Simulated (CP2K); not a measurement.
# PM6 run of CH3B (SMILES B[CH])

Aim: the vertical triplet–singlet gap of CH3B at PM6, from 2 runs. 

The results are computed with CP2K 2026.2.

1 further run of the same task is left out (it didn't finish).

### Step 1. Starting point

The species is CH3B (5 atoms), meant as a triplet with charge 0. SMILES: `B[CH]`. The coordinates come from a GFN2-xTB relaxation.

Bond lengths: B1–C2 1.463 Å, B1–H3 1.182 Å, B1–H4 1.174 Å, C2–H5 1.068 Å. Angles: B1–C2–H5 150.8°, C2–B1–H3 120.4°, C2–B1–H4 121.9°, H3–B1–H4 117.7°.

### Step 2. Energy and gradient at PM6

Contents of molecule.xyz:

```xyz
5

B     -0.352450    -0.401400    -0.071360
C      0.507540     0.779550    -0.141970
H     -0.308550    -1.118250     0.866820
H     -1.104620    -0.672740    -0.931370
H      1.258080     1.412850     0.277880
```

Contents of gas.inp:

```
&GLOBAL
 PROJECT gas
 RUN_TYPE ENERGY_FORCE
 PRINT_LEVEL MEDIUM
&END GLOBAL

&FORCE_EVAL
 METHOD QS
 &DFT
  CHARGE 0
  MULTIPLICITY 3
  UNRESTRICTED_KOHN_SHAM T
  # Quickstep
  &QS
   METHOD PM6
   EPS_DEFAULT 1.0E-10
   &SE
    &COULOMB
     CUTOFF [angstrom] 50
     RC_RANGE [angstrom] 0
    &END COULOMB
    &EXCHANGE
     CUTOFF [angstrom] 50
     RC_RANGE [angstrom] 0
    &END EXCHANGE
   &END SE
  &END QS
  &POISSON
   PERIODIC NONE
   POISSON_SOLVER ANALYTIC
  &END POISSON
  &SCF
   SCF_GUESS ATOMIC
   EPS_SCF 1.0E-07
   MAX_SCF 30
   &OT ON
    MINIMIZER DIIS
    PRECONDITIONER FULL_SINGLE_INVERSE
   &END OT
   &OUTER_SCF
    EPS_SCF 1.0E-07
    MAX_SCF 5
   &END OUTER_SCF
  &END SCF
  &PRINT
   &MOMENTS
    PERIODIC F
    REFERENCE COM
    MAX_MOMENT 1
   &END MOMENTS
   &MO_CUBES
    NLUMO 3
    NHOMO -1
    WRITE_CUBE F
   &END MO_CUBES
   &HIRSHFELD OFF
   &END HIRSHFELD
  &END PRINT
 &END DFT
 # structure
 &SUBSYS
  # box in angstrom
  &CELL
   ABC [angstrom] 18.4 18.5 17.8
   PERIODIC NONE
  &END CELL
  &TOPOLOGY
   COORD_FILE_NAME molecule.xyz
   COORD_FILE_FORMAT XYZ
   &CENTER_COORDINATES
   &END CENTER_COORDINATES
  &END TOPOLOGY
 &END SUBSYS
 # extra output
 &PRINT
  &FORCES ON
  &END FORCES
 &END PRINT
&END FORCE_EVAL
```

Command:

```
$ OMP_NUM_THREADS=1 cp2k.psmp gas.inp > gas.out
```

Log:

```text
CP2K| version string:                                       CP2K version 2026.2
[...]
 GLOBAL| Method name                                                        CP2K
[...]
 GLOBAL| Run type                                                   ENERGY_FORCE
[...]
                             - Atoms:                                          5
[...]
                             - Spherical basis functions:                     11
[...]
 Number of electrons:                                                          6
[...]
     1 OT DIIS     0.80E-01    0.0     0.21442883        -5.9377436406 -5.94E+00
[...]
     4 OT DIIS     0.80E-01    0.0     0.00000009        -7.8879133331 -5.30E-12
  *** SCF run converged in     4 steps ***
  Core-core repulsion energy [eV]:                            263.22090726136418
  Core Hamiltonian energy [eV]:                              -320.92334968429338
  Two-electron integral energy [eV]:                         -313.87719022402848
  Electronic energy [eV]:                                    -477.86194479630768
  Total energy [eV]:                                         -214.64103753494345
  Atomic reference energy [eV]:                               218.55220680561288
  Heat of formation [kcal/mol]:                                90.19371319095698
[...]
 SE_DIPOLE| Moment [Debye]         -0.39375025      -0.11149386      -0.48714627
 SE_DIPOLE| Derivative [a.u.]       0.00000000       0.00000000       0.00000000
 *** WARNING in qs_scf_post_se.F:140 :: Printing of MO cube files not ***
 *** implemented for Semi-Empirical method.                           ***
 ENERGY| Total FORCE_EVAL ( QS ) energy [hartree]             -7.887913333126601
 FORCES| Atomic forces [hartree/bohr]
 FORCES|   Atom     x               y               z               |f|
 FORCES|      1 -1.34106752E-02 -1.54322223E-02 -2.44873069E-03   2.05911626E-02
 FORCES|      2  2.41819574E-02  1.79616880E-02  1.64675716E-02   3.43303105E-02
 FORCES|      3  3.10332125E-03  1.02125280E-03  3.64568042E-03   4.89535962E-03
 FORCES|      4 -2.73806920E-03  1.22809297E-03 -5.83937776E-03   6.56533075E-03
 FORCES|      5 -1.11365343E-02 -4.77881149E-03 -1.18251436E-02   1.69320246E-02
 FORCES| Sum    -1.38777878E-17  2.77555756E-17 -1.17961196E-16
 FORCES| Total atomic force                                       1.21974624E-16
[...]
```

Wall time 1.8 s (1 thread of Arm Neoverse N1, shared host); peak memory 0.14 GiB.

### Step 3. The singlet

molecule.xyz is that of step 2.

Contents of run.inp:

```
&global
  project_name run
  run_type ENERGY_FORCE
  print_level MEDIUM
&end global

&force_eval
  method QUICKSTEP
  &dft
    charge 0
    multiplicity 1
    ! Quickstep
    &qs
      method PM6
      eps_default 1.0E-10
      &se
        &coulomb
          cutoff [angstrom] 50
          rc_range [angstrom] 0
        &end coulomb
        &exchange
          cutoff [angstrom] 50
          rc_range [angstrom] 0
        &end exchange
      &end se
    &end qs
    &poisson
      periodic NONE
      poisson_solver ANALYTIC
    &end poisson
    ! SCF settings
    &scf
      scf_guess ATOMIC
      eps_scf 1.0E-07
      max_scf 150
      added_mos 4
      &diagonalization
        algorithm STANDARD
      &end diagonalization
      &mixing
        method DIRECT_P_MIXING
        alpha 0.4
      &end mixing
    &end scf
    &print
      &moments
        periodic F
        reference COM
        max_moment 1
      &end moments
      &mo ON
        energies T
        occupation_numbers T
        ndigits 6
        &each
          qs_scf 0
        &end each
        add_last NUMERIC
      &end mo
      &hirshfeld OFF
      &end hirshfeld
    &end print
  &end dft
  ! structure
  &subsys
    ! vacuum box
    &cell
      abc [angstrom] 18.4 18.5 17.8
      periodic NONE
    &end cell
    &topology
      coord_file_name molecule.xyz
      coord_file_format XYZ
      &center_coordinates
      &end center_coordinates
    &end topology
  &end subsys
  ! extra output
  &print
    &forces ON
    &end forces
  &end print
&end force_eval
```

Command:

```
$ OMP_NUM_THREADS=1 cp2k.psmp -i run.inp -o run.out
```

Log:

```text
CP2K| version string:                                       CP2K version 2026.2
[...]
 GLOBAL| Method name                                                        CP2K
[...]
 GLOBAL| Run type                                                   ENERGY_FORCE
[...]
                             - Atoms:                                          5
[...]
                             - Spherical basis functions:                     11
[...]
 Number of electrons:                                                         10
[...]
     1 P_Mix/Diag. 0.40E+00    0.0     0.62178909        -5.2303094990 -5.23E+00
[...]
    19 DIIS/Diag.  0.65E-07    0.0     0.00000007        -7.8738963794 -1.42E-13
  *** SCF run converged in    19 steps ***
  Core-core repulsion energy [eV]:                            263.22090726136418
  Core Hamiltonian energy [eV]:                              -320.37945120915384
  Two-electron integral energy [eV]:                         -314.20214575497795
  Electronic energy [eV]:                                    -477.48052408664279
  Total energy [eV]:                                         -214.25961682527864
  Atomic reference energy [eV]:                               218.55220680561288
  Heat of formation [kcal/mol]:                                98.98948440714632
[...]
 SE_DIPOLE| Moment [Debye]         -0.87224784      -1.04939451      -0.10871236
 SE_DIPOLE| Derivative [a.u.]       0.00000000       0.00000000       0.00000000
 ENERGY| Total FORCE_EVAL ( QS ) energy [hartree]             -7.873896379351355
 FORCES| Atomic forces [hartree/bohr]
 FORCES|   Atom     x               y               z               |f|
 FORCES|      1  3.70522207E-02  6.75253227E-02 -2.31559108E-02   8.04284307E-02
 FORCES|      2 -2.64237829E-02 -7.31415287E-02  4.68138211E-02   9.07713246E-02
 FORCES|      3  5.12355236E-03  3.17240346E-03  4.23984818E-03   7.36825930E-03
 FORCES|      4 -4.06363854E-03 -1.62734055E-03 -4.47368690E-03   6.25901509E-03
 FORCES|      5 -1.16883516E-02  4.07114315E-03 -2.34240716E-02   2.64929972E-02
 FORCES| Sum     2.08166817E-17 -5.55111512E-17  9.02056208E-17
 FORCES| Total atomic force                                       1.07943857E-16
[...]
```

It took 0.48 s on 1 thread of Arm Neoverse N1, shared host; peak memory 0.14 GiB.

### Step 4. Summary of results

Level: PM6.

```
                                          quantity          value
                             triplet: total energy    -7.88791 Eh
                            triplet: dipole moment         0.64 D
triplet: heat of formation at this unrelaxed shape  90.2 kcal/mol
                 triplet: largest force on an atom     1.765 eV/Å
                             singlet: total energy    -7.87390 Eh
                            singlet: dipole moment         1.37 D
                              singlet: HOMO energy       -9.42 eV
                              singlet: LUMO energy       -1.18 eV
                            singlet: HOMO–LUMO gap        8.25 eV
singlet: heat of formation at this unrelaxed shape  99.0 kcal/mol
                 singlet: largest force on an atom     4.668 eV/Å
  vertical energy of the singlet above the triplet       0.381 eV
```

At this shape the singlet lies 0.38 eV (8.8 kcal/mol) above the triplet. The largest force (triplet) is 1.77 eV/Å: the shape isn't a stationary point for this species at this level.
